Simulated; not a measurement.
CaBi: from a trial structure to a relaxed crystal

The calculation used an electronic-structure code, DFT PBE, scalar-relativistic, plane waves, PAW. Cutoff 420 eV, Γ-centred k mesh, Gaussian smearing, no spin polarisation in the final step.

The start puts CaBi on the CoSn structure type (P6/mmm, No. 191), with Ca in place of Co, Bi in place of Sn, at a guessed volume.

```yaml
crystal:
  lattice:
    - [6.22875, 0.00000, 0.00000]
    - [-3.11438, 5.39426, 0.00000]
    - [0.00000, 0.00000, 5.02547]
  atoms:
    - { symbol: Ca, position: [0.50000, 0.00000, 0.00000] }
    - { symbol: Ca, position: [0.50000, 0.50000, 0.00000] }
    - { symbol: Ca, position: [0.00000, 0.50000, 0.00000] }
    - { symbol: Bi, position: [0.00000, 0.00000, 0.00000] }
    - { symbol: Bi, position: [0.33333, 0.66667, 0.50000] }
    - { symbol: Bi, position: [0.66667, 0.33333, 0.50000] }
```

Cell and atoms relax at zero pressure; the relaxation can't lower the symmetry of the start. After a coarse first stage the cell is made exact in the group found at 0.06 Å.

Energies over the elements count from the elements' standard structures at the same level, with no empirical corrections.

(1) What does it relax into?

(2) What are its volume, energy, density and gap?

Results:

(1) It keeps P6/mmm (No. 191). The result has the CoSn (Ca on Co sites) structure. Conventional cell: a = 7.290 Å, c = 4.834 Å. Around Ca lie 4 Bi at 3.20 Å, 4 Ca at 3.64 Å and 2 Bi at 3.64 Å; Bi on Wyckoff site a (1 atom of the primitive cell) is coordinated by 6 Ca at 3.64 Å; Bi on Wyckoff site d (2 atoms of the primitive cell) is coordinated by 6 Ca at 3.20 Å.

```cif
data_structure
_symmetry_space_group_name_H-M 'P6/mmm'
_symmetry_Int_Tables_number 191
_cell_length_a 7.2897
_cell_length_b 7.2897
_cell_length_c 4.8340
_cell_angle_alpha 90.000
_cell_angle_beta 90.000
_cell_angle_gamma 120.000
_cell_volume 222.46
loop_
_atom_site_label
_atom_site_type_symbol
_atom_site_symmetry_multiplicity
_atom_site_Wyckoff_symbol
_atom_site_fract_x
_atom_site_fract_y
_atom_site_fract_z
_atom_site_occupancy
Ca1 Ca 3 f 0.50000 0.00000 0.00000 1
Bi1 Bi 1 a 0.00000 0.00000 0.00000 1
Bi2 Bi 2 d 0.33333 0.66667 0.50000 1
```

(2) The volume per atom is 37.08 Å³. The density is 5.58 g/cm³. The energy over the elements is -0.43 eV/atom and the gap on the 6×6×8 mesh is 0 eV (a metal).

The final run used a 6×6×8 mesh on its 6-atom cell and 0.10 eV smearing. For metals, differences of a few meV/atom aren't resolved. Spin–orbit coupling is left out. A structure relaxed within its symmetry needn't be a true minimum. The steps took of the order of 4 core-minutes in all.